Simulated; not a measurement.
Job for the program: U-CCSD(T)/cc-pVDZ on CHN (SMILES C#N), a point of a bond scan (R = 1.375 Å).

Input:
```yaml
crystal:
  periodic: [false, false, false]
  atoms:
    - {symbol: C, position_ang: [-0.00000000, -0.00000000, -0.49688465]}
    - {symbol: N, position_ang: [0.00000000, 0.00000000, 0.87850946]}
    - {symbol: H, position_ang: [-0.00000000, -0.00000000, -1.56363187]}
basis:
  gaussian:
    orbitals: cc-pVDZ
correlation: {method: ccsd_t, electrons: outside_noble_gas}
scf: {omitted_lower_state_checks: [cluster_reference]}
magnetization: {spin_polarized: true, initial_magnetization: 0}
```

The log:

```
WARN dft: RAYON_NUM_THREADS=1 ignored (pool sized by the plan → 1); use --threads N
Functional definition: HF
these checks for a lower state are left out or cut short: cluster_reference
integrals: 0.01 GiB planned
313 factors; integrals over basis functions are off by at most 1.2e-3 eV
mean field: 0.05 GiB planned
mean field evaluation 1: about -2522.7175 eV, gradient 1.9e1 eV
mean field evaluation 2: about -2522.7186 eV, gradient 1.9e1 eV
mean field evaluation 4: about -2524.6762 eV, gradient 1.8e0 eV
mean field evaluation 8: about -2524.7181 eV, gradient 6.9e-4 eV
mean field evaluation 16: about -2525.6737 eV, gradient 1.7e0 eV
mean field evaluation 32: about -2525.6715 eV, gradient 1.1e0 eV
mean field -2525.69918457 eV, -92.8177330527 hartree, gradient 1.7e-6 eV, S^2 1.095098; 5 other end points of the search recorded, 0 dependent functions left out
2 core orbitals not correlated
reference -2525.69918457 eV, -92.8177330527 hartree; 5, 5 occupied and 26, 26 virtual orbitals, 313 factors
second order -6.06338054 eV of doubles, -0.00000000 eV of singles
coupled cluster: 0.07 GiB planned
cycle   1  -6.50649337 eV  change   -4.4e-1 eV  update   1.2e-1
cycle   2  -7.05592787 eV  change   -5.5e-1 eV  update   7.2e-2
cycle   3  -7.64266559 eV  change   -5.9e-1 eV  update   6.4e-2
cycle   4  -7.98305516 eV  change   -3.4e-1 eV  update   3.5e-2
cycle   5  -8.02915779 eV  change   -4.6e-2 eV  update   9.6e-3
cycle   6  -8.05014211 eV  change   -2.1e-2 eV  update   3.4e-3
cycle   7  -8.05262557 eV  change   -2.5e-3 eV  update   1.1e-3
cycle   8  -8.05150941 eV  change    1.1e-3 eV  update   3.4e-4
cycle   9  -8.05200727 eV  change   -5.0e-4 eV  update   1.6e-4
cycle  10  -8.05200398 eV  change    3.3e-6 eV  update   6.8e-5
cycle  11  -8.05204226 eV  change   -3.8e-5 eV  update   3.1e-5
cycle  12  -8.05204818 eV  change   -5.9e-6 eV  update   1.1e-5
coupled cluster: 0.07 GiB planned
perturbative correction -0.44032188 eV, -0.0161815305 hartree
WARN: the results are in doubt because among natural orbitals full CI differs from the method by -0.081 eV
Total energy: -2534.19155462 eV, -93.1298218957 hartree
In doubt: among natural orbitals full CI differs from the method by -0.081 eV
Checks for a lower state left out: cluster_reference
```

The run converged. Its determinant has ⟨S²⟩ = 1.10, a mixture of spin states.

Warnings raised: large difference.

Cost: very roughly 1.1 core-seconds.
